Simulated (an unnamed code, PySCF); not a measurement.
## C2H6O (SMILES CCO): values from several kinds of calculation

| quantity | value | level | conditions |
|---|---|---|---|
| highest occupied level | -9.42 eV | CAM-B3LYP/def2-TZVPD, PySCF | [1] |
| highest occupied level | -12.06 eV | HF/def2-TZVPD, PySCF | [1] |
| highest occupied level | -6.25 eV | PBE/def2-TZVPD, PySCF | [2] |
| highest occupied level | -10.42 eV | ωB97X/def2-TZVPD, PySCF | [2] |
| orbital gap | 10.20 eV | CAM-B3LYP/def2-TZVPD, PySCF | [1] |
| orbital gap | 13.95 eV | HF/def2-TZVPD, PySCF | [1] |
| orbital gap | 5.84 eV | PBE/def2-TZVPD, PySCF | [2] |
| orbital gap | 12.37 eV | ωB97X/def2-TZVPD, PySCF | [2] |
| atomisation energy | 812.0 kcal/mol | CCSD(T)/CBS(cc-pVTZ,cc-pVQZ) + [CCSDT(Q) - CCSD(T)]/cc-pVDZ + core + X2C, the unnamed code | [3] |
| atomisation energy De | 3392.8 kJ/mol | RI-MP2/CBS(aug-cc-pVTZ,aug-cc-pVQZ)+[CCSD(T)-MP2]/aug-cc-pVTZ, the unnamed code | [4] |

[1] gas phase, geometry PBE0-D3(BJ)/def2-TZVP. [2] gas phase, geometry B3LYP-D3(BJ)/def2-TZVP. [3] electronic, to ground-state atoms. No spin-orbit coupling. [4] geometry B3LYP-D3(BJ)/def2-TZVP (unnamed code). Frozen core, no spin-orbit coupling.

Read each number with its level of theory.
